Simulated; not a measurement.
**Which is lower?**

Two relaxed structures of C₃H₆N (charge +1), singlet (PBE0-D4/def2-TZVP; forces vanish, vibrations not checked).

A:

```csv
atom,x (Å),y (Å),z (Å)
C1,-0.9670,0.8386,-0.3058
C2,-0.3324,-0.2616,0.5591
C3,0.9615,-0.6464,0.0777
N4,1.9872,-0.9343,-0.3246
H5,-1.1112,0.5004,-1.3311
H6,-1.9405,1.0727,0.1230
H7,-0.3594,1.7426,-0.3025
H8,-0.9404,-1.1747,0.5778
H9,-0.1936,0.0590,1.5991
H10,2.8958,-1.1962,-0.6727
```

B:

C1  (-0.781, 0.870, 0.344)
C2  (-0.187, -0.501, 0.412)
C3  (0.929, -0.866, -0.104)
N4  (2.020, -1.231, -0.605)
H5  (2.074, -1.603, -1.552)
H6  (-1.762, 0.802, -0.132)
H7  (-0.155, 1.568, -0.207)
H8  (-0.726, -1.289, 0.943)
H9  (-0.930, 1.235, 1.362)
H10  (2.893, -1.173, -0.083)
(Å)

Basis: def2-TZVPP; cores frozen in the correlated methods. B3LYP uses VWN-RPA correlation.

(1) Which structure is lower at CCSD(T), and by how much? (To be estimated.)

T1 diagnostic: at most 0.015.

## Answers

(1) By the calculation: A, by 0.463 eV (electronic energy, against the other). By their contacts, A is C₃H₆N ([CH3][CH2][C][NH]), total charge +1 and B is C₃H₆N ([CH3][CH][C][NH2]), total charge +1.

All methods give the same order:

```
   method  E(B) − E(A) (eV)
   PBE-D4             0.219
r2SCAN-D4             0.268
  PBE0-D4             0.263
 B3LYP-D4             0.263
  wB97M-V             0.335
       HF             0.398
      MP2             0.628
     CCSD             0.458
  CCSD(T)             0.463
```

Labels in which every atom is bracketed show which atoms are joined, not bond orders.

For scale, one of the runs: CCSD(T)/def2-TZVPP, 208 basis functions, launched by `dft run in.yaml --threads 2 --pin off --events-out ev --progress --plain --max-ram 4352MiB`. Hardware: 2 CPU threads of an Arm Neoverse V1, shared host. Wall time 86 s; peak host memory 2.9 GiB.
